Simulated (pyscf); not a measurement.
O=Os(=O)=O (SMILES [O]=[Os](=[O])=[O]) [singlet] + H₃C–OH (SMILES CO) → H₃C–O–Os(=O)(=O)–OH (SMILES C[O][Os](=[O])(=[O])[OH]) [singlet], an addition across a multiple bond or ene-type step (singlet surface; C–O broken, C–O, O–Os formed). Single points on ωB97X-D3(BJ)/def2-SVP structures (PySCF, gas phase). Energies in eV from the separated reactants.

AM1 to PM7: differences of heats of formation from MOPAC, which are fitted to 298 K values and so differ in kind from electronic energies by zero-point and thermal terms. 

Task: In single points PM6 puts the saddle at 0.08 eV and the reaction energy at -2.77 eV. Should these be trusted to within a few kcal/mol? Compare with ωB97M-D3(BJ)/def2-TZVP.

Result: ωB97M-D3(BJ)/def2-TZVP gives ΔE‡ = 2.02 eV and ΔE = -0.93 eV. PM6 lies 1.93 eV under it in the barrier and 1.85 eV under it in the reaction energy, so on this step it does not hold to within 0.13 eV. ωB97M-D3(BJ)/def2-TZVP has limits of its own. On the reactant side the descent ends in a complex (not fully relaxed), 0.18 eV under the separated species and 2.14 eV under the saddle at ωB97X-D3(BJ)/def2-TZVP. On the product side the descent ends in a point that may be a rotor saddle (no frequency run), 0.28 eV over the lowest minimum found and 2.76 eV under the saddle at ωB97X-D3(BJ)/def2-TZVP. The other spin state of H₃C–O–Os(=O)(=O)–OH [singlet] is not in these data. This is the saddle that the search found; another between the same sides may lie lower. In the def2 sets elements past Kr carry core potentials, without spin-orbit coupling.
